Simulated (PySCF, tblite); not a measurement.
Question: What does the B3LYP/6-31+G* structure of InChI=1S/C3H6S/c1-3(2)4/h1-2H3 look like in three dimensions?

Answer: 
Z-matrix in Å and degrees, rows numbered from 1:
```
C 
C   1  1.5086
C   2  1.5085  1  114.82
S   2  1.6395  1  122.57  3   179.95
H   1  1.0997  2  110.05  3    58.29
H   1  1.0997  2  110.02  3   -58.60
H   1  1.0913  2  111.89  3   179.86
H   3  1.0913  2  111.91  1   179.87
H   3  1.0997  2  110.03  1   -58.57
H   3  1.0997  2  110.04  1    58.30
```

The 4 heavy atoms lie in one plane (0.000 Å rms).

Method: B3LYP/6-31+G* geometry optimisation, gas phase in PySCF.

Point group: C2v (every atom within 0.08 Å of its image). Not checked by B3LYP/6-31+G* frequencies.

On an AMD EPYC 9R45 with one thread, no GPU, on a shared host, this took 4.2 s wall and 0.40 GiB of memory at its peak. These figures are those of the optimisation.

---

Task: Give a GFN2-xTB geometry of oxalyl fluoride, `O=C(F)C(=O)F`.

Result: 
```
atom  x, y, z in Å
O1    -1.1493   -1.0800   -0.7739
C2    -0.7302   -0.1656   -0.1661
F3    -1.5314    0.7743    0.3565
C4     0.7309    0.1655    0.1600
O5     1.1503    1.0797    0.7679
F6     1.5328   -0.7720   -0.3660
```

Any rigid rotation of these coordinates is as good. Atoms count from 1 in this order. The 6 heavy atoms lie in one plane (0.001 Å rms).

Bonds between heavy atoms (Å): O1=C2 1.175, C2–F3 1.341, C2–C4 1.533, C4=O5 1.175, C4–F6 1.341.

The geometry is computed with GFN2-xTB (gas phase).

Point group: C2h (tolerance 0.08 Å). Its GFN2-xTB frequencies are all real (lowest 40 cm⁻¹). The numbers are those of one conformer (O1–C2–C4–O5 180°).

---

Question: Write a Z-matrix for 1,1,1-trifluoroethane (`CC(F)(F)F`) as optimised with GFN2-xTB.

Answer: 
Z-matrix in Å and degrees, rows numbered from 1:
```
C 
C   1  1.5079
F   2  1.3420  1  112.33
F   2  1.3420  1  112.35  3   119.95
F   2  1.3421  1  112.39  3  -119.98
H   1  1.0868  2  109.04  3  -179.73
H   1  1.0868  2  109.02  3    60.29
H   1  1.0869  2  109.03  3   -59.75
```

All 3 C–F bonds measure 1.342 Å.

The geometry is computed with GFN2-xTB (gas phase).

Point group: C3v (every atom within 0.08 Å of its image). Stationary, but not proved a minimum.
